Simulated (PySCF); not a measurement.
Highest orbital energy against ionisation energy along the halogens

Calculated with PySCF 2.14, no spin-orbit coupling. Each cell gives −ε(HOMO) / ΔSCF in eV; NIST values include spin-orbit coupling, (s) semi-empirical, (t) theoretical.

```csv
species,UHF,LDA,PBE,PBE0,r2SCAN,NIST (lowest levels)
"F (aug-cc-pVTZ-DK, spin-free X2C)",18.499 / 15.659,10.366 / 17.959,10.299 / 17.655,12.562 / 17.447,10.791 / 17.548,17.423
"Cl (aug-cc-pVTZ-DK, spin-free X2C)",13.071 / 11.758,8.202 / 13.191,8.122 / 12.962,9.591 / 12.946,8.455 / 12.997,12.968
"Br (aug-cc-pVTZ-DK, spin-free X2C)",11.780 / 10.717,7.565 / 12.073,7.432 / 11.788,8.749 / 11.794,7.756 / 11.852,11.814
"I (aug-cc-pVTZ-DK3, spin-free X2C)",10.412 / 9.547,6.881 / 10.808,6.726 / 10.513,7.874 / 10.536,7.004 / 10.540,10.451
"At (aug-cc-pVTZ-DK3, spin-free X2C)",9.775 / 8.985,6.530 / 10.272,6.346 / 9.954,7.422 / 9.967,6.594 / 9.927,9.318
```

Problem. How far is −ε(HOMO) from ΔSCF on average for each method, and why?

Solution. UHF 1.37 eV; LDA -4.95 eV; PBE -4.79 eV; PBE0 -3.30 eV; r2SCAN -4.45 eV. Hartree-Fock orbital energies lack relaxation and so exceed the ΔSCF value; semilocal functionals have convex E(N) from self-interaction, so their HOMO lies far too high; exact exchange moves hybrids part of the way back.
